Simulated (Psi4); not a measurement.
# H3P3 (SMILES [pH]1[pH][pH]1): B3LYP/def2-TZVP (sweep point 5)

Aim: the vertical singlet–triplet gap of H3P3 at B3LYP/def2-TZVP (sweep point 5), from 2 runs. 

The results are computed with Psi4 1.11.

### 1 The molecule

The species is H3P3 (6 atoms), typed as a singlet with charge 0. SMILES: `[pH]1[pH][pH]1`. The shape comes from GFN2-xTB, which is rough for such elements, and wasn't checked as a minimum.

Bond lengths: P1–P2 2.194 Å, P1–P3 2.194 Å, P2–P3 2.194 Å, P1–H4 1.401 Å, P2–H5 1.401 Å, P3–H6 1.401 Å. Angles: P1–P2–P3 60.0°, P2–P1–P3 60.0°, P1–P3–P2 60.0°, P1–P2–H5 97.5°, P3–P2–H5 97.5°, P2–P1–H4 97.5°, P3–P1–H4 97.5°, P1–P3–H6 97.4°, P2–P3–H6 97.5°.

### 2 The energy at B3LYP/def2-TZVP (sweep point 5)

Input file calc.inp:

```
memory 1600 mb

molecule {
  0 1
  P     -1.66893052    -1.91034304    -1.00278317
  P      2.39039016    -1.15883675    -0.62141754
  P     -0.12290779    -0.67512356     2.64074108
  H     -2.37805025     0.47630547    -1.90212273
  H      2.35539244     1.35242030    -1.45860401
  H     -0.57589404     1.91555868     2.34420526
  units au
  symmetry c1
}

set puream true
set scf_type pk
set dft_radial_points 75
set dft_spherical_points 302

energy('b3lyp/def2-TZVP')
print_variables()
```

The run is started by

```bash
$ psi4 -n 1 calc.inp calc.out
```

calc.out, shortened:

```text
[...]
  Running in c1 symmetry.
[...]
  Nuclear repulsion =  197.727106659820123
[...]
  Multiplicity = 1
[...]
  Nalpha       = 24
  Nbeta        = 24
[...]
    Number of basis functions: 129
[...]
   @RKS iter   1: -1025.82932743306583   -3.49677e-02   4.82767e-03 DIIS/ADIIS
[...]
   @RKS iter   7: -1025.94509220547252   -3.57688e-07   4.08731e-07 DIIS
[...]
    Orbital Energies [Eh]
    ---------------------
    Doubly Occupied:
       1A    -77.071317     2A    -77.071302     3A    -77.071292
       4A     -6.558101     5A     -6.557995     6A     -6.557983
       7A     -4.719583     8A     -4.719240     9A     -4.719226
      10A     -4.717878    11A     -4.717867    12A     -4.717708
      13A     -4.715403    14A     -4.715273    15A     -4.715259
      16A     -0.748767    17A     -0.569517    18A     -0.569459
      19A     -0.448949    20A     -0.334189    21A     -0.334148
      22A     -0.318629    23A     -0.261708    24A     -0.261654
[...]
  @RKS Final Energy: -1025.94509220547252
   => Energetics <=
    Nuclear Repulsion Energy =            197.7271066598201230
    One-Electron Energy =               -1812.2749020176966042
    Two-Electron Energy =                 645.7663503855874296
    DFT Exchange-Correlation Energy =     -57.1636472331834398
    Empirical Dispersion Energy =           0.0000000000000000
    VV10 Nonlocal Energy =                  0.0000000000000000
    Total Energy =                      -1025.9450922054725197
[...]
 Multipole Moments:
 ------------------------------------------------------------------------------------
     Multipole            Electronic (a.u.)      Nuclear  (a.u.)        Total (a.u.)
 ------------------------------------------------------------------------------------
 L = 1.  Multiply by 2.5417464519 to convert [e a0] to [Debye]
 Dipole X            :          0.4953893           -0.5935209           -0.0981315
 Dipole Y            :         -3.0982996            3.7128221            0.6145225
 Dipole Z            :          0.8413401           -1.0079867           -0.1666466
 Magnitude           :                                                    0.6442350
[...]
```

Wall time 20 s (1 thread of Intel Xeon at 2.70GHz, shared host); peak memory 0.85 GiB.

### 3 The triplet

Input file job.inp:

```
memory 1600 MB

molecule geom {
  0 3
  P     -1.66893052    -1.91034304    -1.00278317
  P      2.39039016    -1.15883675    -0.62141754
  P     -0.12290779    -0.67512356     2.64074108
  H     -2.37805025     0.47630547    -1.90212273
  H      2.35539244     1.35242030    -1.45860401
  H     -0.57589404     1.91555868     2.34420526
  units au
  symmetry c1
}

set {
  reference            uks
  puream               true
  scf_type             pk
  dft_radial_points    75
  dft_spherical_points 302
  maxiter              150
}

E, wfn = energy('b3lyp/def2-TZVP', return_wfn=True)
```

The run is started by

```bash
$ psi4 -n 1 job.inp job.out
```

job.out, shortened:

```text
[...]
  Running in c1 symmetry.
[...]
  Nuclear repulsion =  197.727106659820123
[...]
  Multiplicity = 3
[...]
  Nalpha       = 25
  Nbeta        = 23
[...]
    Number of basis functions: 129
[...]
   @UKS iter   1: -1025.65277568487772    1.41584e-01   4.91614e-03 ADIIS/DIIS
[...]
   @UKS iter  13: -1025.78096624913201   -5.63035e-07   6.00149e-07 DIIS
[...]
   @S^2 Observed:                2.015334238E+00
[...]
    Orbital Energies [Eh]
    ---------------------
    Alpha Occupied:
       1A    -77.080426     2A    -77.074567     3A    -77.073163
       4A     -6.567684     5A     -6.561938     6A     -6.560604
       7A     -4.730874     8A     -4.727450     9A     -4.725912
      10A     -4.725334    11A     -4.724005    12A     -4.722309
      13A     -4.720982    14A     -4.718938    15A     -4.717442
      16A     -0.762621    17A     -0.586484    18A     -0.582503
      19A     -0.456219    20A     -0.351658    21A     -0.346362
      22A     -0.334114    23A     -0.294999    24A     -0.273250
      25A     -0.100523
    Alpha Virtual:
[...]
  @UKS Final Energy: -1025.78096624913201
   => Energetics <=
    Nuclear Repulsion Energy =            197.7271066598201230
    One-Electron Energy =               -1811.9048859486192669
    Two-Electron Energy =                 645.5681257179044223
    DFT Exchange-Correlation Energy =     -57.1713126782372356
    Empirical Dispersion Energy =           0.0000000000000000
    VV10 Nonlocal Energy =                  0.0000000000000000
    Total Energy =                      -1025.7809662491320069
[...]
 Multipole Moments:
 ------------------------------------------------------------------------------------
     Multipole            Electronic (a.u.)      Nuclear  (a.u.)        Total (a.u.)
 ------------------------------------------------------------------------------------
 L = 1.  Multiply by 2.5417464519 to convert [e a0] to [Debye]
 Dipole X            :          0.3322698           -0.5935209           -0.2612511
 Dipole Y            :         -3.2500322            3.7128221            0.4627899
 Dipole Z            :          0.6958518           -1.0079867           -0.3121349
 Magnitude           :                                                    0.6163237
[...]
```

Wall time 41 s (1 thread of Intel Xeon at 2.70GHz, shared host); peak memory 0.85 GiB.

### 4 Summary of results

Level: B3LYP/def2-TZVP (sweep point 5).

| quantity | value |
| --- | --- |
| singlet: total energy | -1025.94509 Eh |
| singlet: dipole moment | 1.64 D |
| singlet: HOMO energy | -7.12 eV |
| singlet: LUMO energy | -1.17 eV |
| singlet: HOMO–LUMO gap | 5.95 eV |
| triplet: total energy | -1025.78097 Eh |
| triplet: dipole moment | 1.57 D |
| triplet: HOMO energy (highest over α and β) | -2.74 eV |
| triplet: ⟨S²⟩ | 2.015 |
| vertical energy of the triplet above the singlet | 4.466 eV |

At this shape the triplet lies 4.47 eV (431 kJ/mol) above the singlet.
